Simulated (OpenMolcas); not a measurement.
# One shape, several levels: SiH4 (SMILES [H][Si]([H])([H])[H])

We compute a comparison of 3 runs (M06-2X/STO-3G, UB3LYP/STO-3G, CISD/STO-3G) of SiH4. 

Program for the calculation: OpenMolcas 26.06.

### 1 The molecule

SiH4 has 5 atoms, charge 0, and is taken as a singlet. As SMILES, `[H][Si]([H])([H])[H]`. The Si1–H2 distance was set to 2.922 Å, away from the relaxed value. At this shape a bond of the SMILES string is far longer than usual.

Bond lengths: Si1–H3 1.461 Å, Si1–H4 1.461 Å, Si1–H5 1.461 Å. Angles: H3–Si1–H4 109.5°, H3–Si1–H5 109.5°, H4–Si1–H5 109.5°.

### 2 The energy at M06-2X/STO-3G (run 1)

Contents of coord.xyz:

```xyz
5

Si    -0.011180     0.019350    -1.460676
H      0.011300    -0.019430     1.460880
H      1.362210     0.030650    -1.958526
H     -0.707820     1.216090    -1.926486
H     -0.699470    -1.169100    -1.958256
```

Contents of test.input:

```
* H4Si Kohn-Sham DFT

&gateway
  baslib = $CurrDir
  coord = coord.xyz
  basis = STO-3G
  group = NoSym

&seward
  gridinput
  Grid=UltraFine
  End of Grid

&scf
  ksdft = M062X
  thresholds = 1e-10 1e-07 1e-07 1e-05
  prorbitals = 1 1
```

The basis set STO-3G is read from a file made from the Basis Set Exchange's data (not shown).

Command:

```
$ export MOLCAS_MEM=1860
$ pymolcas test.input > test.log
```

The log of the run:

```text
--- Start Module: gateway ---
[...]
--- Stop Module: gateway /rc=_RC_ALL_IS_WELL_ ---
--- Start Module: seward ---
[...]
      Basis functions           13
--- Stop Module: seward /rc=_RC_ALL_IS_WELL_ ---
--- Start Module: scf ---
[...]
       Convergence after   9 Iterations
[...]
::    Total KS-DFT energy                            -288.2723985622
[...]
      Total spin, S                                     0.0000000000
[...]
      Total electronic charge=   18.000000
      Total            charge=   -0.000000
[...]
      Dipole Moment (debye):
      Origin of the operator (angstrom)=   -0.0108    0.0187   -1.4147
                   X= -8.1644E-03               Y=  1.4471E-02               Z= -1.0823E+00           Total=  1.0824E+00
      Quadrupole Moment (debye*angstrom):
[...]
--- Stop Module: scf /rc=_RC_ALL_IS_WELL_ ---
[...]
```

Run time: 3.3 s. Hardware: 1 thread of Arm Neoverse V2, shared host; peak memory 0.37 GiB.

### 3 The energy at UB3LYP/STO-3G (run 2)

coord.xyz is that of step 2.

Contents of test.input:

```
&GATEWAY
  BasLib=$CurrDir
  Coord=coord.xyz
  Basis=STO-3G
  Group=NoSym

&SEWARD
  GridInput
  Grid=UltraFine
  End of Grid

&SCF
  UHF
  KSDFT=B3LYP
  Thresholds=1e-10 1e-07 1e-07 1e-05
  Scramble=0.25
  PrOrbitals=1 1
```

The basis set STO-3G is read from a file made from the Basis Set Exchange's data (not shown).

Command:

```
$ export MOLCAS_MEM=1860
$ pymolcas test.input > test.log
```

The log of the run:

```text
--- Start Module: gateway ---
[...]
--- Stop Module: gateway /rc=_RC_ALL_IS_WELL_ ---
--- Start Module: seward ---
[...]
      Basis functions           13
--- Stop Module: seward /rc=_RC_ALL_IS_WELL_ ---
--- Start Module: scf ---
[...]
       Convergence after  26 Iterations
[...]
::    Total KS-DFT energy                            -288.3341815759
[...]
      Total spin, S                                     0.5308303925
[...]
      Total electronic charge=   18.000000
      Total            charge=   -0.000000
[...]
      Dipole Moment (debye):
      Origin of the operator (angstrom)=   -0.0108    0.0187   -1.4147
                   X= -3.2067E-04               Y=  7.5476E-04               Z= -6.3939E-02           Total=  6.3944E-02
      Quadrupole Moment (debye*angstrom):
[...]
--- Stop Module: scf /rc=_RC_ALL_IS_WELL_ ---
[...]
```

Run time: 8.7 s. Hardware: 1 thread of Arm Neoverse V2, shared host; peak memory 0.37 GiB.

### 4 The energy at CISD/STO-3G (run 3)

coord.xyz is that of step 3.

Contents of test.inp:

```
* H4Si CISD

&GATEWAY
 BasLib=$CurrDir
 Coord=coord.xyz
 Basis=STO-3G
 Group=NoSym

&SEWARD

&SCF
 Thresholds=1e-10 1e-07 1e-07 1e-05
 PrOrbitals=1 1

&MOTRA
 Frozen=5

&GUGA
 Electrons=8
 Spin=1
 Inactive=4
 Active=0
 CIAll=1

&CPF
 SDCI
```

The basis set STO-3G is read from a file made from the Basis Set Exchange's data (not shown).

Command:

```
$ export MOLCAS_MEM=1860
$ pymolcas test.inp > test.log
```

The log of the run:

```text
--- Start Module: gateway ---
[...]
--- Stop Module: gateway /rc=_RC_ALL_IS_WELL_ ---
[...]
      Basis functions           13
[...]
       Convergence after  10 Iterations
[...]
::    Total SCF energy                               -287.6177921284
[...]
      Total spin, S                                     0.0000000000
[...]
      *** WARNING: Default frozen orbitals is overwritten by user input.
      *** Default values:   2
[...]
--- Start Module: guga ---
[...]
--- Stop Module: guga /rc=_RC_ALL_IS_WELL_ ---
--- Start Module: cpf ---
[...]
      Active orbitals                            0       0
[...]
      Spin quantum number                      0.0
[...]
     FINAL CI ENERGY          -287.78768506
     FINAL CORRELATION ENERGY   -0.16989293  REFERENCE ENERGY    -287.61779213
[...]
     REL. CI ENERGY           -287.78768506
[...]
      Total electronic charge=   18.000000
      Total            charge=   -0.000000
[...]
      Dipole Moment (debye):
      Origin of the operator (angstrom)=   -0.0108    0.0187   -1.4147
                   X=  2.0079E-03               Y= -3.1830E-03               Z=  2.3498E-01           Total=  2.3501E-01
      Quadrupole Moment (debye*angstrom):
[...]
--- Stop Module: cpf /rc=_RC_ALL_IS_WELL_ ---
[...]
```

It took 1.4 s on 1 thread of Arm Neoverse V2, shared host; peak memory 0.37 GiB.

### 5 The series

| run | level | scramble | integration grid | energy (Eh) | dipole moment (D) of the reference | HOMO energy (eV) | LUMO energy (eV) | wall time |
| --- | --- | --- | --- | --- | --- | --- | --- | --- |
| 1 | M06-2X/STO-3G | – | UltraFine | -288.272399 | 1.08 | -4.44 | 0.68 | 3.3 s |
| 2 | UB3LYP/STO-3G | 0.25 | UltraFine | -288.334182 | 0.06 | -3.58 | 0.70 | 8.7 s |
| 3 | CISD/STO-3G | – | – | -287.787685 | 1.59 | -4.96 | 3.11 | 1.4 s |

### 6 Summary of results

| quantity | value |
| --- | --- |
| run 3: total energy | -287.78769 Eh |
| run 3: dipole moment (mean-field density) | 1.59 D |
| run 3: HOMO energy (Hartree–Fock orbitals) | -4.96 eV |
| run 3: LUMO energy (Hartree–Fock orbitals) | 3.11 eV |
| run 3: HOMO–LUMO gap (Hartree–Fock orbitals) | 8.07 eV |
| run 3: correlation energy (5 core orbitals frozen) | -169.9 mEh |

**Reading.** Totals of different functionals can't be ranked against each other. In runs 1, 2, 3 the basis is minimal, so the values are rough. In runs 1, 3 a closed-shell determinant meets a far-stretched bond, which it describes badly. Spin contamination of the reference: run 2 ⟨S²⟩ = 0.81. Where it is this large, the reference is a mixture of spin states, and values that rest on it are in doubt. All runs together took 13 s, the longest 8.7 s.
